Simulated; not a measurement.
## Molecular dynamics of BFH₄

input.yaml

```yaml
crystal:
  periodic: [false, false, false]
  atoms:
    - { symbol: B, position_ang: [0.010461, -0.223372, 0.020354] }
    - { symbol: F, position_ang: [0.014829, 0.047862, 1.635015] }
    - { symbol: H, position_ang: [1.056071, 0.12317, -0.455668] }
    - { symbol: H, position_ang: [-1.05895, 0.066162, -0.440334] }
    - { symbol: H, position_ang: [0.047466, -1.517458, 0.275733] }
    - { symbol: H, position_ang: [0.041524, -1.022263, 1.229099] }
basis:
  gaussian: { orbitals: def2-SVP }
hamiltonian:
  xc: b3lyp
md:
  timestep: 0.5
  n_steps: 200
  ensemble: nve
  temperature: 300.0
  initial_velocities: maxwell_boltzmann
  seed: 5134
```

Run as:

```bash
$ dft run input.yaml --threads 1 --pin off --max-ram 2048MiB --backend cpu --events-out ev --progress --plain --runs-dir out
```

It starts at the highest image of a converged band, a first-order saddle point between two minima.

Output, in part (one step line in 4, the closing report, with atoms numbered from 0):

```
md step     0: t =     0.00 fs  T =   300.0 K  F+E_penalty+E_count = -3454.31143361 eV  E_kin = 0.155112 eV  conserved = -3454.15632161 eV  (19 SCF iters)
md step     4: t =     2.00 fs  T =   262.2 K  F+E_penalty+E_count = -3454.29178428 eV  E_kin = 0.135583 eV  conserved = -3454.15620094 eV  (22 SCF iters)
md step     8: t =     4.00 fs  T =   199.1 K  F+E_penalty+E_count = -3454.25893093 eV  E_kin = 0.102919 eV  conserved = -3454.15601213 eV  (22 SCF iters)
md step    12: t =     6.00 fs  T =   197.4 K  F+E_penalty+E_count = -3454.25801886 eV  E_kin = 0.102087 eV  conserved = -3454.15593143 eV  (22 SCF iters)
md step    16: t =     8.00 fs  T =   301.9 K  F+E_penalty+E_count = -3454.31211697 eV  E_kin = 0.156095 eV  conserved = -3454.15602247 eV  (22 SCF iters)
md step    20: t =    10.00 fs  T =   520.5 K  F+E_penalty+E_count = -3454.42495802 eV  E_kin = 0.269129 eV  conserved = -3454.15582865 eV  (22 SCF iters)
md step    24: t =    12.00 fs  T =   964.6 K  F+E_penalty+E_count = -3454.65487210 eV  E_kin = 0.498756 eV  conserved = -3454.15611564 eV  (22 SCF iters)
md step    28: t =    14.00 fs  T =  1534.3 K  F+E_penalty+E_count = -3454.94948654 eV  E_kin = 0.793280 eV  conserved = -3454.15620631 eV  (22 SCF iters)
md step    32: t =    16.00 fs  T =  2165.3 K  F+E_penalty+E_count = -3455.27585807 eV  E_kin = 1.119540 eV  conserved = -3454.15631834 eV  (22 SCF iters)
md step    36: t =    18.00 fs  T =  2779.4 K  F+E_penalty+E_count = -3455.59398823 eV  E_kin = 1.437086 eV  conserved = -3454.15690236 eV  (21 SCF iters)
md step    40: t =    20.00 fs  T =  3176.1 K  F+E_penalty+E_count = -3455.79990709 eV  E_kin = 1.642185 eV  conserved = -3454.15772228 eV  (22 SCF iters)
md step    44: t =    22.00 fs  T =  3082.6 K  F+E_penalty+E_count = -3455.75136092 eV  E_kin = 1.593807 eV  conserved = -3454.15755414 eV  (21 SCF iters)
md step    48: t =    24.00 fs  T =  2634.5 K  F+E_penalty+E_count = -3455.51853360 eV  E_kin = 1.362140 eV  conserved = -3454.15639347 eV  (24 SCF iters)
md step    52: t =    26.00 fs  T =  2435.5 K  F+E_penalty+E_count = -3455.41436673 eV  E_kin = 1.259229 eV  conserved = -3454.15513776 eV  (21 SCF iters)
md step    56: t =    28.00 fs  T =  2877.3 K  F+E_penalty+E_count = -3455.64485980 eV  E_kin = 1.487699 eV  conserved = -3454.15716095 eV  (22 SCF iters)
md step    60: t =    30.00 fs  T =  3287.7 K  F+E_penalty+E_count = -3455.85733280 eV  E_kin = 1.699868 eV  conserved = -3454.15746502 eV  (21 SCF iters)
md step    64: t =    32.00 fs  T =  3332.7 K  F+E_penalty+E_count = -3455.88055497 eV  E_kin = 1.723143 eV  conserved = -3454.15741217 eV  (22 SCF iters)
md step    68: t =    34.00 fs  T =  3056.6 K  F+E_penalty+E_count = -3455.73642699 eV  E_kin = 1.580368 eV  conserved = -3454.15605912 eV  (22 SCF iters)
md step    72: t =    36.00 fs  T =  2822.7 K  F+E_penalty+E_count = -3455.61612627 eV  E_kin = 1.459455 eV  conserved = -3454.15667094 eV  (26 SCF iters)
md step    76: t =    38.00 fs  T =  2608.5 K  F+E_penalty+E_count = -3455.50465863 eV  E_kin = 1.348719 eV  conserved = -3454.15594007 eV  (21 SCF iters)
md step    80: t =    40.00 fs  T =  2598.9 K  F+E_penalty+E_count = -3455.50021565 eV  E_kin = 1.343756 eV  conserved = -3454.15645979 eV  (26 SCF iters)
md step    84: t =    42.00 fs  T =  2693.0 K  F+E_penalty+E_count = -3455.54837797 eV  E_kin = 1.392408 eV  conserved = -3454.15596988 eV  (26 SCF iters)
md step    88: t =    44.00 fs  T =  2900.0 K  F+E_penalty+E_count = -3455.65617730 eV  E_kin = 1.499434 eV  conserved = -3454.15674322 eV  (22 SCF iters)
md step    92: t =    46.00 fs  T =  3076.3 K  F+E_penalty+E_count = -3455.74695494 eV  E_kin = 1.590581 eV  conserved = -3454.15637377 eV  (22 SCF iters)
md step    96: t =    48.00 fs  T =  3258.0 K  F+E_penalty+E_count = -3455.84204621 eV  E_kin = 1.684531 eV  conserved = -3454.15751519 eV  (22 SCF iters)
md step   100: t =    50.00 fs  T =  3128.5 K  F+E_penalty+E_count = -3455.77449452 eV  E_kin = 1.617577 eV  conserved = -3454.15691724 eV  (22 SCF iters)
md step   104: t =    52.00 fs  T =  2845.2 K  F+E_penalty+E_count = -3455.62736650 eV  E_kin = 1.471084 eV  conserved = -3454.15628296 eV  (21 SCF iters)
md step   108: t =    54.00 fs  T =  2778.8 K  F+E_penalty+E_count = -3455.59288141 eV  E_kin = 1.436766 eV  conserved = -3454.15611563 eV  (22 SCF iters)
md step   112: t =    56.00 fs  T =  2959.9 K  F+E_penalty+E_count = -3455.68765317 eV  E_kin = 1.530407 eV  conserved = -3454.15724633 eV  (21 SCF iters)
md step   116: t =    58.00 fs  T =  2988.0 K  F+E_penalty+E_count = -3455.70167017 eV  E_kin = 1.544913 eV  conserved = -3454.15675679 eV  (22 SCF iters)
md step   120: t =    60.00 fs  T =  2956.4 K  F+E_penalty+E_count = -3455.68496373 eV  E_kin = 1.528595 eV  conserved = -3454.15636830 eV  (22 SCF iters)
md step   124: t =    62.00 fs  T =  3008.2 K  F+E_penalty+E_count = -3455.71206486 eV  E_kin = 1.555337 eV  conserved = -3454.15672823 eV  (21 SCF iters)
md step   128: t =    64.00 fs  T =  3013.9 K  F+E_penalty+E_count = -3455.71501594 eV  E_kin = 1.558326 eV  conserved = -3454.15668974 eV  (21 SCF iters)
md step   132: t =    66.00 fs  T =  2950.7 K  F+E_penalty+E_count = -3455.68239486 eV  E_kin = 1.525611 eV  conserved = -3454.15678433 eV  (21 SCF iters)
md step   136: t =    68.00 fs  T =  2837.2 K  F+E_penalty+E_count = -3455.62355887 eV  E_kin = 1.466967 eV  conserved = -3454.15659216 eV  (22 SCF iters)
md step   140: t =    70.00 fs  T =  2728.9 K  F+E_penalty+E_count = -3455.56742349 eV  E_kin = 1.410971 eV  conserved = -3454.15645295 eV  (22 SCF iters)
md step   144: t =    72.00 fs  T =  2736.4 K  F+E_penalty+E_count = -3455.57065039 eV  E_kin = 1.414849 eV  conserved = -3454.15580141 eV  (22 SCF iters)
md step   148: t =    74.00 fs  T =  2987.1 K  F+E_penalty+E_count = -3455.70149201 eV  E_kin = 1.544443 eV  conserved = -3454.15704919 eV  (21 SCF iters)
md step   152: t =    76.00 fs  T =  3151.9 K  F+E_penalty+E_count = -3455.78643818 eV  E_kin = 1.629647 eV  conserved = -3454.15679123 eV  (21 SCF iters)
md step   156: t =    78.00 fs  T =  3208.9 K  F+E_penalty+E_count = -3455.81633461 eV  E_kin = 1.659114 eV  conserved = -3454.15722040 eV  (21 SCF iters)
md step   160: t =    80.00 fs  T =  3070.3 K  F+E_penalty+E_count = -3455.74409974 eV  E_kin = 1.587485 eV  conserved = -3454.15661472 eV  (21 SCF iters)
md step   164: t =    82.00 fs  T =  2831.9 K  F+E_penalty+E_count = -3455.62114386 eV  E_kin = 1.464221 eV  conserved = -3454.15692241 eV  (21 SCF iters)
md step   168: t =    84.00 fs  T =  2588.4 K  F+E_penalty+E_count = -3455.49396013 eV  E_kin = 1.338321 eV  conserved = -3454.15563889 eV  (22 SCF iters)
md step   172: t =    86.00 fs  T =  2739.2 K  F+E_penalty+E_count = -3455.57281171 eV  E_kin = 1.416260 eV  conserved = -3454.15655136 eV  (21 SCF iters)
md step   176: t =    88.00 fs  T =  3030.6 K  F+E_penalty+E_count = -3455.72352719 eV  E_kin = 1.566926 eV  conserved = -3454.15660079 eV  (22 SCF iters)
md step   180: t =    90.00 fs  T =  3250.9 K  F+E_penalty+E_count = -3455.83796699 eV  E_kin = 1.680824 eV  conserved = -3454.15714334 eV  (21 SCF iters)
md step   184: t =    92.00 fs  T =  3274.8 K  F+E_penalty+E_count = -3455.85020371 eV  E_kin = 1.693224 eV  conserved = -3454.15697934 eV  (22 SCF iters)
md step   188: t =    94.00 fs  T =  3086.0 K  F+E_penalty+E_count = -3455.75314423 eV  E_kin = 1.595605 eV  conserved = -3454.15753973 eV  (22 SCF iters)
md step   192: t =    96.00 fs  T =  2615.6 K  F+E_penalty+E_count = -3455.50820448 eV  E_kin = 1.352372 eV  conserved = -3454.15583242 eV  (22 SCF iters)
md step   196: t =    98.00 fs  T =  2444.0 K  F+E_penalty+E_count = -3455.41933205 eV  E_kin = 1.263660 eV  conserved = -3454.15567240 eV  (20 SCF iters)
md step   200: t =   100.00 fs  T =  2724.3 K  F+E_penalty+E_count = -3455.56504954 eV  E_kin = 1.408596 eV  conserved = -3454.15645347 eV  (22 SCF iters)
Total energy: -3455.56533293 eV, -126.9896837190 hartree
Atom 0 at     0.062067     0.197291     0.468169 Å, force     0.183728    -1.001639    -0.922979 eV/Å
Atom 1 at    -0.026600     0.702214     1.705527 Å, force     0.214806    -0.409150    -1.455431 eV/Å
Atom 2 at     1.019272     0.074225    -0.315341 Å, force     0.406384     0.946000     1.304810 eV/Å
Atom 3 at    -0.792422    -0.406647    -0.169472 Å, force    -0.804909     0.464801     1.073601 eV/Å
Atom 4 at     0.091946    -9.719476    -2.786364 Å, force    -0.125350     0.743673     0.689727 eV/Å
Atom 5 at    -0.005289    -9.142748    -2.251436 Å, force     0.125341    -0.743685    -0.689728 eV/Å
Dipole moment:     0.006465    -0.010527    -0.088267 e Å
```

All steps were run. The conserved energy stayed within 0.31 meV per atom of its start (net change -0.022 meV per atom), so the integration is sound. The kinetic energy rose, since the run started high on the potential surface and went downhill. It ends in pieces (BFH2 + H2), so much of that is their flight and rotation, not heat. A run of 0.1 ps of so small a system gives no equilibrium averages. The orbitals stay closed-shell, which can raise the energy where a bond breaks towards radicals; this wasn't checked here.

Between its relaxed ends the band would form B1–H5, F2–H6 and break B1–F2, H5–H6. These pairs go: B1–H5 1.32 → 10.44 Å, F2–H6 1.14 → 10.61 Å, B1–F2 1.64 → 1.34 Å, H5–H6 1.07 → 0.79 Å. In the last frame they stand as before the step (other bonds may differ from the relaxed reactants and products). It ends as BFH2 + H2. Pairs count as bonded within 1.25 times the sum of covalent radii (0.12 Å more for H–H).

Last frame:

```xyz
6
Properties=species:S:1:pos:R:3
B 0.062 0.197 0.468
F -0.027 0.702 1.706
H 1.019 0.074 -0.315
H -0.792 -0.407 -0.170
H 0.092 -9.720 -2.786
H -0.005 -9.143 -2.251
```

Run time: 100 s on 1 thread of Intel(R) Xeon(R) 6975P-C (Granite Rapids) (shared host), peak memory 0.093 GiB.
